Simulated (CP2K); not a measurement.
**PM6 run of CH8BSi− (SMILES [BH3-]C[SiH3])**

What is the vertical singlet–triplet gap of CH8BSi− at PM6? 

The calculation is run with CP2K 2026.2.

3 further runs of the same task are left out: 1 that didn't finish, 2 set aside as unsound or not needed.

## Step 1: The system as given

CH8BSi−: 11 atoms, total charge -1, spin state singlet. SMILES: `[BH3-]C[SiH3]`. The shape is that of a GFN2-xTB optimisation.

Bond lengths: B1–C2 1.675 Å, C2–Si3 1.863 Å, B1–H4 1.225 Å, B1–H5 1.223 Å, B1–H6 1.223 Å, C2–H7 1.098 Å, C2–H8 1.098 Å, Si3–H9 1.476 Å, Si3–H10 1.476 Å, Si3–H11 1.499 Å. Some angles: B1–C2–Si3 115.1°, B1–C2–H7 109.1°, B1–C2–H8 109.1°, Si3–C2–H7 108.8°, Si3–C2–H8 108.8°, C2–B1–H4 108.9°, C2–B1–H5 110.1°, C2–B1–H6 110.1°, C2–Si3–H9 115.2°, C2–Si3–H10 115.3°.

## Step 2: Energy and forces at PM6

File gas.inp:

```
&FORCE_EVAL
  METHOD QUICKSTEP
  &DFT
    CHARGE -1
    MULTIPLICITY 1
    # Quickstep
    &QS
      METHOD PM6
      EPS_DEFAULT 1.0E-10
      &SE
        &COULOMB
          CUTOFF [angstrom] 50
          RC_RANGE [angstrom] 0
        &END COULOMB
        &EXCHANGE
          CUTOFF [angstrom] 50
          RC_RANGE [angstrom] 0
        &END EXCHANGE
      &END SE
    &END QS
    # cluster boundary conditions
    &POISSON
      PERIODIC NONE
      POISSON_SOLVER ANALYTIC
    &END POISSON
    # SCF settings
    &SCF
      SCF_GUESS ATOMIC
      EPS_SCF 1.0E-07
      MAX_SCF 150
      ADDED_MOS 4
      &DIAGONALIZATION
        ALGORITHM STANDARD
      &END DIAGONALIZATION
      &MIXING
        METHOD DIRECT_P_MIXING
        ALPHA 0.4
      &END MIXING
    &END SCF
    &PRINT
      &MOMENTS
        PERIODIC F
        REFERENCE COM
        MAX_MOMENT 1
      &END MOMENTS
      &MO ON
        ENERGIES T
        OCCUPATION_NUMBERS T
        NDIGITS 6
        &EACH
          QS_SCF 0
        &END EACH
        ADD_LAST NUMERIC
      &END MO
      &HIRSHFELD OFF
      &END HIRSHFELD
    &END PRINT
  &END DFT
  &SUBSYS
    &CELL
      ABC [angstrom] 14.4 13.7 13.5
      PERIODIC NONE
    &END CELL
    &COORD
      B     -1.183330     0.937070    -0.285900
      C     -0.291040    -0.469070    -0.462010
      Si     1.265550    -0.549630     0.558470
      H     -2.175380     0.869270    -1.001190
      H     -0.512350     1.904440    -0.617510
      H     -1.534420     1.068000     0.878180
      H     -0.924090    -1.330490    -0.210850
      H     -0.026960    -0.596510    -1.520130
      H      1.063070    -0.502460     2.020050
      H      2.272540     0.486700     0.256240
      H      2.046400    -1.817320     0.384650
    &END COORD
    &TOPOLOGY
      &CENTER_COORDINATES
      &END CENTER_COORDINATES
    &END TOPOLOGY
  &END SUBSYS
  # extra output
  &PRINT
    &FORCES ON
    &END FORCES
  &END PRINT
&END FORCE_EVAL

&GLOBAL
  PROJECT gas
  RUN_TYPE ENERGY_FORCE
  PRINT_LEVEL MEDIUM
&END GLOBAL
```

Launch:

```bash
OMP_NUM_THREADS=1 cp2k.psmp -i gas.inp -o gas.out
```

Log:

```text
CP2K| version string:                                       CP2K version 2026.2
[...]
 GLOBAL| Method name                                                        CP2K
[...]
 GLOBAL| Run type                                                   ENERGY_FORCE
[...]
                             - Atoms:                                         11
[...]
                             - Spherical basis functions:                     25
[...]
 Number of electrons:                                                         20
[...]
     1 P_Mix/Diag. 0.40E+00    0.0     0.80690736        -8.1076593309 -8.11E+00
[...]
    23 DIIS/Diag.  0.40E-07    0.0     0.00000006       -13.2515029893 -8.53E-14
  *** SCF run converged in    23 steps ***
  Core-core repulsion energy [eV]:                            860.88197121633254
  Core Hamiltonian energy [eV]:                              -544.12149224873463
  Two-electron integral energy [eV]:                        -1354.70442697046815
  Electronic energy [eV]:                                   -1221.47370573396870
  Total energy [eV]:                                         -360.59173451763604
  Atomic reference energy [eV]:                               359.21228109208460
  Heat of formation [kcal/mol]:                               -31.81095422218291
[...]
 SE_DIPOLE| Moment [Debye]         -4.81965634       4.16482392      -0.96421568
 SE_DIPOLE| Derivative [a.u.]       0.00000000       0.00000000       0.00000000
 ENERGY| Total FORCE_EVAL ( QS ) energy [hartree]            -13.251502989281303
 FORCES| Atomic forces [hartree/bohr]
 FORCES|   Atom     x               y               z               |f|
 FORCES|      1  9.88609015E-04  1.22917543E-03  1.33668920E-03   2.06759716E-03
 FORCES|      2  9.60042742E-03  3.86633505E-03  8.68106520E-03   1.35084287E-02
 FORCES|      3 -9.26776389E-03  3.77927253E-03 -4.02368256E-03   1.07872318E-02
 FORCES|      4  1.62290865E-02 -1.23778180E-03  1.03648886E-02   1.92962760E-02
 FORCES|      5 -8.92450952E-03 -1.49220487E-02  4.24381861E-03   1.78976089E-02
 FORCES|      6  5.39787641E-03 -3.14354761E-03 -1.66496897E-02   1.77828886E-02
 FORCES|      7 -6.86036285E-03  1.49277560E-03  1.39971591E-03   7.15906154E-03
 FORCES|      8 -2.82382219E-03  4.76408467E-03 -4.60090463E-03   7.19991652E-03
 FORCES|      9 -1.68938063E-03  3.39070306E-04  3.42347957E-03   3.83264764E-03
 FORCES|     10  1.68613155E-03  3.07283409E-03 -1.55308544E-03   3.83372187E-03
 FORCES|     11 -4.33629182E-03  7.59830418E-04 -2.62229480E-03   5.12417789E-03
 FORCES| Sum    -1.73472348E-16 -2.28983499E-16 -1.52655666E-16
 FORCES| Total atomic force                                       3.25315002E-16
[...]
```

Wall time 0.9 s (1 thread of Intel Xeon 6975P-C (Granite Rapids), shared host); peak memory 0.18 GiB.

## Step 3: The triplet

File calc.inp:

```
&GLOBAL
  PROJECT calc
  RUN_TYPE ENERGY_FORCE
  PRINT_LEVEL MEDIUM
&END GLOBAL

&FORCE_EVAL
  METHOD QUICKSTEP
  &DFT
    CHARGE -1
    MULTIPLICITY 3
    UKS T
    &QS
      METHOD PM6
      EPS_DEFAULT 1.0E-10
      &SE
        &COULOMB
          CUTOFF [angstrom] 50
          RC_RANGE [angstrom] 0
        &END COULOMB
        &EXCHANGE
          CUTOFF [angstrom] 50
          RC_RANGE [angstrom] 0
        &END EXCHANGE
      &END SE
    &END QS
    &POISSON
      PERIODIC NONE
      POISSON_SOLVER ANALYTIC
    &END POISSON
    &SCF
      SCF_GUESS ATOMIC
      EPS_SCF 1.0E-07
      MAX_SCF 100
      &DIAGONALIZATION
        ALGORITHM STANDARD
      &END DIAGONALIZATION
      &MIXING
        METHOD DIRECT_P_MIXING
        ALPHA 0.4
      &END MIXING
    &END SCF
    &PRINT
      &MOMENTS
        PERIODIC F
        REFERENCE COM
        MAX_MOMENT 1
      &END MOMENTS
      &MO ON
        ENERGIES T
        OCCUPATION_NUMBERS T
        NDIGITS 6
        &EACH
          QS_SCF 0
        &END EACH
        ADD_LAST NUMERIC
      &END MO
      &HIRSHFELD OFF
      &END HIRSHFELD
    &END PRINT
  &END DFT
  &SUBSYS
    &CELL
      ABC 14.4 13.7 13.5
      PERIODIC NONE
    &END CELL
    &COORD
      B     -1.183330     0.937070    -0.285900
      C     -0.291040    -0.469070    -0.462010
      Si     1.265550    -0.549630     0.558470
      H     -2.175380     0.869270    -1.001190
      H     -0.512350     1.904440    -0.617510
      H     -1.534420     1.068000     0.878180
      H     -0.924090    -1.330490    -0.210850
      H     -0.026960    -0.596510    -1.520130
      H      1.063070    -0.502460     2.020050
      H      2.272540     0.486700     0.256240
      H      2.046400    -1.817320     0.384650
    &END COORD
    &TOPOLOGY
      &CENTER_COORDINATES
      &END CENTER_COORDINATES
    &END TOPOLOGY
  &END SUBSYS
  &PRINT
    &FORCES ON
    &END FORCES
  &END PRINT
&END FORCE_EVAL
```

Launch:

```bash
OMP_NUM_THREADS=1 cp2k.psmp -i calc.inp > calc.out 2>&1
```

Log:

```text
CP2K| version string:                                       CP2K version 2026.2
[...]
 GLOBAL| Method name                                                        CP2K
[...]
 GLOBAL| Run type                                                   ENERGY_FORCE
[...]
                             - Atoms:                                         11
[...]
                             - Spherical basis functions:                     25
[...]
 Number of electrons:                                                         11
[...]
     1 P_Mix/Diag. 0.40E+00    0.0     0.45035080        -8.1076593309 -8.11E+00
[...]
    38 DIIS/Diag.  0.46E-07    0.0     0.00000008       -13.1154213805 -1.99E-13
  *** SCF run converged in    38 steps ***
  Core-core repulsion energy [eV]:                            860.88197121633254
  Core Hamiltonian energy [eV]:                              -541.91172115705831
  Two-electron integral energy [eV]:                        -1351.71803136987342
  Electronic energy [eV]:                                   -1217.77073684199513
  Total energy [eV]:                                         -356.88876562566247
  Atomic reference energy [eV]:                               359.21228109208460
  Heat of formation [kcal/mol]:                                53.58154379683921
[...]
 SE_DIPOLE| Moment [Debye]          0.49699455       2.27959959       1.61353068
 SE_DIPOLE| Derivative [a.u.]       0.00000000       0.00000000       0.00000000
 ENERGY| Total FORCE_EVAL ( QS ) energy [hartree]            -13.115421380514480
 FORCES| Atomic forces [hartree/bohr]
 FORCES|   Atom     x               y               z               |f|
 FORCES|      1  3.64995833E-02  2.57820992E-03  2.63454647E-02   4.50882497E-02
 FORCES|      2 -7.73821595E-02  2.56489515E-02 -3.85612919E-02   9.01822629E-02
 FORCES|      3  2.24493233E-02 -1.95980997E-03  1.42747124E-02   2.66754641E-02
 FORCES|      4  1.61546915E-02 -1.33949183E-02  3.55919465E-03   2.12853414E-02
 FORCES|      5 -1.15460580E-02 -1.14902436E-02  1.91419369E-03   1.64012588E-02
 FORCES|      6  8.51912345E-04 -1.23822110E-03 -1.62205406E-02   1.62900241E-02
 FORCES|      7  5.69258346E-03 -6.84792885E-03  1.15316137E-02   1.45697547E-02
 FORCES|      8  1.45383897E-02  3.22681052E-04 -1.40599889E-03   1.46097820E-02
 FORCES|      9 -4.97051700E-03  1.48377826E-03  4.77686476E-03   7.05167173E-03
 FORCES|     10  7.31406275E-04  6.05953668E-03 -3.44658073E-03   7.00941215E-03
 FORCES|     11 -3.01915541E-03 -1.16203555E-03 -2.76763173E-03   4.25739491E-03
 FORCES| Sum    -7.63278329E-17 -4.09394740E-16 -3.04443970E-16
 FORCES| Total atomic force                                       5.15864442E-16
[...]
```

It took 0.93 s on 1 thread of Intel Xeon 6975P-C (Granite Rapids), shared host; peak memory 0.19 GiB.

## Step 4: Summary of results

At PM6:

| quantity | value |
| --- | --- |
| singlet: total energy | -13.25150 Eh |
| singlet: HOMO energy | -4.38 eV |
| singlet: LUMO energy | 4.56 eV |
| singlet: HOMO–LUMO gap | 8.94 eV |
| singlet: heat of formation at this unrelaxed shape | -31.8 kcal/mol |
| singlet: largest force on an atom | 0.992 eV/Å |
| triplet: total energy | -13.11542 Eh |
| triplet: HOMO energy (highest over α and β) | -0.94 eV |
| triplet: heat of formation at this unrelaxed shape | 53.6 kcal/mol |
| triplet: largest force on an atom | 4.637 eV/Å |
| vertical energy of the triplet above the singlet | 3.703 eV |

**Reading.** At this shape the triplet lies 3.70 eV (85 kcal/mol) above the singlet. The largest force (singlet) is 0.99 eV/Å: the shape isn't a stationary point for this species at this level.
